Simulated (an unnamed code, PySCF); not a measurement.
**Smallest direct gap on the k points sampled of rock-salt MgO at several levels of theory**

No measured value is used here.

| level (code) | value (eV) | cell (Å³/atom) |
|---|---|---|
| LDA (unnamed code) | (withheld) | 9.31 |
| PBE (unnamed code) | 4.78 | 9.31 |
| rVV10 (unnamed code) | 4.47 | 9.61 |
| r²SCAN (unnamed code) | (withheld) | 9.31 |
| dielectric-dependent PBE hybrid (unnamed code) | 7.90 | 9.31 |
| Hartree–Fock (unnamed code) | 15.67 | 9.31 |
| QSGW@PBE (PySCF) | 9.05 ± 0.2 | 9.31 |

**Question.** Some entries are withheld; supply them.

**Answer.** 
- LDA (unnamed code), value (eV): 4.69
- r²SCAN (unnamed code), value (eV): 5.67

Computed values are for a static lattice.  The dielectric-dependent PBE hybrid took an exact-exchange fraction of 0.312 (1/ε∞ as computed). A ± on a computed value is a rough bar: the spread of its extrapolation, a floor set from checks against published values, or a statistical error. Values are at the measured cell; rVV10 at the level's own relaxed cell. Cutoffs and k meshes differ between the levels. The unnamed code's density-functional and Hartree–Fock values are scalar-relativistic unless marked +SOC, with PAW data made under PBE.
